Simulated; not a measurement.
in.yaml

```yaml
crystal:
  periodic: [false, false, false]
  atoms:
    - {symbol: N, position_ang: [0.000000, 0.000000, 1.625834]}
    - {symbol: Ga, position_ang: [0.000000, 0.000000, -0.297041]}
    - {symbol: H, position_ang: [0.000000, 1.386306, -1.022870]}
    - {symbol: H, position_ang: [0.000000, -1.386306, -1.022870]}
basis:
  gaussian: {orbitals: cc-pVTZ}
magnetization: {spin_polarized: true, initial_magnetization: 0}
hamiltonian: {xc: {name: r2SCAN}}
```

```sh
$ dft run in.yaml --threads 1 --pin off --events-out ev --progress --plain --max-ram 4096MiB --backend cpu
```

The program prints:

```
658 factors; their error is unknown
mean field evaluation 1: about -53891.6977 eV, gradient 3.0e1 eV
mean field evaluation 2: about -53846.0295 eV, gradient 7.9e1 eV
mean field evaluation 4: about -53888.5666 eV, gradient 3.2e1 eV
mean field evaluation 8: about -53895.3961 eV, gradient 8.3e-2 eV
mean field evaluation 16: about -53895.5500 eV, gradient 1.2e0 eV
mean field evaluation 32: about -53895.9399 eV, gradient 4.8e-2 eV
mean field evaluation 64: about -53894.5494 eV, gradient 8.7e0 eV
mean field evaluation 96: about -53895.0514 eV, gradient 1.2e0 eV
mean field -53896.65973309 eV, -1980.6657127230 hartree, gradient 1.6e-6 eV, S^2 0.985482; 12 other end points of the search recorded, 0 dependent functions left out
reference -53896.65974763 eV, -1980.6657132574 hartree; 20, 20 occupied and 81, 81 virtual orbitals, 658 factors
Total energy: -53896.65974763 eV, -1980.6657132574 hartree
```

Ran on 1 thread of AMD EPYC 7R13, shared host: 37 s wall, 0.24 GiB peak host memory.
